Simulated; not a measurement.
# One shape, several levels: triplet HOF

Wanted: a comparison of 5 runs (U-r2SCAN/STO-3G, UB3LYP/STO-3G, UCAM-B3LYP/STO-3G, UHSE06/STO-3G, UCCSDT/STO-3G) of triplet HOF. 

The results are computed with an electronic-structure code.

41 further runs of the same task are left out: 1 that didn't finish, 40 set aside as unsound or not needed.

### Step 1. The structure to begin with

HOF has 3 atoms, charge 0, and is taken as a triplet. SMILES of the parent species: `OF`. The shape is that of a GFN2-xTB optimisation. That shape belongs to the parent species and isn't relaxed for this state.

Bond lengths: O1–F2 1.386 Å, O1–H3 0.971 Å. Angles: F2–O1–H3 102.3°.

### Step 2. The energy at U-r2SCAN/STO-3G (run 1)

The input, in.yaml:

```yaml
basis:
  gaussian:
    orbitals: STO-3G
crystal:
  periodic: [false, false, false]
  atoms:
    - symbol: O
      position_ang: [0.414430, -0.197140, 0.208800]
    - symbol: F
      position_ang: [-0.212000, 1.020440, -0.004820]
    - symbol: H
      position_ang: [-0.202430, -0.823300, -0.203980]
magnetization:
  spin_polarized: true
  initial_magnetization: 2
hamiltonian:
  xc: {name: r2SCAN}
accuracy: high
```

Launch:

```
$ dft run in.yaml --threads 1 --pin off --max-ram 2610MiB --events-out events.jsonl --progress --plain --runs-dir runs
```

Log:

```text
Warning: RAYON_NUM_THREADS=1 ignored (pool sized by the plan → 1); use --threads N
Functional definition: r2SCAN
  name "r2SCAN"
  parameter k0 = 0.174
  parameter k1 = 0.065
  parameter a1 = 4.9479
  exchange = r2scan_x(k0 = k0, k1 = k1, a1 = a1)
  correlation = r2scan_c
168 factors; integrals over basis functions are off by at most 3.5e-8 eV
mean field evaluation 1: about -4703.0580 eV, gradient 4.9e0 eV
mean field evaluation 2: about -4702.7288 eV, gradient 8.5e0 eV
mean field evaluation 4: about -4703.2642 eV, gradient 2.9e-1 eV
mean field evaluation 8: about -4703.2386 eV, gradient 4.8e-3 eV
mean field evaluation 16: about -4703.2386 eV, gradient 6.1e-8 eV
mean field -4703.23855739 eV, -172.8408290146 hartree, gradient 6.1e-8 eV, S^2 2.001680; 0 other end points of the search recorded, 0 dependent functions left out
reference -4703.23855779 eV, -172.8408290293 hartree; 10, 8 occupied and 1, 3 virtual orbitals, 168 factors
Total energy: -4703.23855779 eV, -172.8408290293 hartree
```

It took 1.6 s on 1 thread of Arm Neoverse V2, shared host; peak memory 0.15 GiB.

### Step 3. A single-point energy at UB3LYP/STO-3G (run 2)

The input, input.yaml:

```yaml
crystal:
  periodic: [false, false, false]
  atoms:
    - symbol: O
      position_ang: [0.414430, -0.197140, 0.208800]
    - symbol: F
      position_ang: [-0.212000, 1.020440, -0.004820]
    - symbol: H
      position_ang: [-0.202430, -0.823300, -0.203980]
basis:
  gaussian: {orbitals: STO-3G}
magnetization: {spin_polarized: true, initial_magnetization: 2}
hamiltonian: {xc: {name: B3LYP}}
accuracy: high
```

Launch:

```
$ dft run input.yaml --threads 1 --pin off --max-ram 2610MiB --events-out events.jsonl --progress --plain --runs-dir runs
```

Log:

```text
Warning: RAYON_NUM_THREADS=1 ignored (pool sized by the plan → 1); use --threads N
Functional definition: B3LYP
  name "B3LYP"
  parameter a0 = 0.2
  parameter ax = 0.72
  parameter ac = 0.81
  exchange = (1 - a0 - ax)*slater_x + ax*b88_x + a0*exact_x
  correlation = (1 - ac)*vwn_rpa_c + ac*lyp_c
168 factors; integrals over basis functions are off by at most 3.5e-8 eV
mean field evaluation 1: about -4703.8128 eV, gradient 4.7e0 eV
mean field evaluation 2: about -4703.9987 eV, gradient 2.5e0 eV
mean field evaluation 4: about -4704.0402 eV, gradient 2.7e-1 eV
mean field evaluation 8: about -4704.0874 eV, gradient 1.1e-3 eV
mean field evaluation 16: about -4704.0874 eV, gradient 2.9e-8 eV
mean field -4704.08738460 eV, -172.8720228392 hartree, gradient 3.0e-8 eV, S^2 2.001178; 1 other end points of the search recorded, 0 dependent functions left out
reference -4704.08740006 eV, -172.8720234074 hartree; 10, 8 occupied and 1, 3 virtual orbitals, 168 factors
Total energy: -4704.08740006 eV, -172.8720234074 hartree
```

It took 0.7 s on 1 thread of Arm Neoverse V2, shared host; peak memory 0.094 GiB.

Runs 3 to 4 aren't shown in full; the table further down has their settings and results.

### Step 4. The energy at UCCSDT/STO-3G (run 5)

The input, run.yaml:

```yaml
crystal:
  periodic: [false, false, false]
  atoms:
    - {symbol: O, position_ang: [0.414430, -0.197140, 0.208800]}
    - {symbol: F, position_ang: [-0.212000, 1.020440, -0.004820]}
    - {symbol: H, position_ang: [-0.202430, -0.823300, -0.203980]}
basis:
  gaussian:
    orbitals: STO-3G
magnetization:
  spin_polarized: true
  initial_magnetization: 2
correlation:
  method: ccsdt
  frozen_orbitals: {F: 1, H: 0, O: 1}
accuracy: high
scf:
  omitted_lower_state_checks: [cluster_reference, increment]
```

Launch:

```
$ dft run run.yaml --threads 1 --pin off --max-ram 2610MiB --events-out events.jsonl --progress --plain --runs-dir runs
```

Log:

```text
Warning: RAYON_NUM_THREADS=1 ignored (pool sized by the plan → 1); use --threads N
[... 13 lines left out ...]
2 core orbitals not correlated: weight in the atoms' cores, before any rotation towards them, 1.000 or more for the frozen orbitals, at most 0.000 for the correlated occupied ones
[... 34 lines left out ...]
Total energy: -4687.16326589 eV, -172.2500729479 hartree
Checks for a lower state left out: cluster_reference, increment
```

It took 0.3 s on 1 thread of Arm Neoverse V2, shared host.

### Step 5. All runs side by side

| run | level | frozen core orbitals | energy (Eh) | ⟨S²⟩ | wall time |
| --- | --- | --- | --- | --- | --- |
| 1 | U-r2SCAN/STO-3G | – | -172.840829 | 2.002 | 1.6 s |
| 2 | UB3LYP/STO-3G | – | -172.872023 | 2.001 | 0.7 s |
| 3 | UCAM-B3LYP/STO-3G | – | -172.812929 | 2.001 | 0.9 s |
| 4 | UHSE06/STO-3G | – | -172.732199 | 2.001 | 0.9 s |
| 5 | UCCSDT/STO-3G | 2 | -172.250073 | 2.006 | 0.3 s |

### Step 6. What came out

```
                                          quantity          value
                               run 5: total energy  -172.25007 Eh
run 5: correlation energy (2 core orbitals frozen)      -68.5 mEh
          run 5: ⟨S²⟩ of the reference determinant          2.006
                              run 5: T1 diagnostic          0.064
```

In words: Totals of different functionals can't be ranked against each other. In runs 1, 2, 3, 4, 5 the basis is minimal, so the values are rough. All runs together took 4.4 s, the longest 1.6 s.
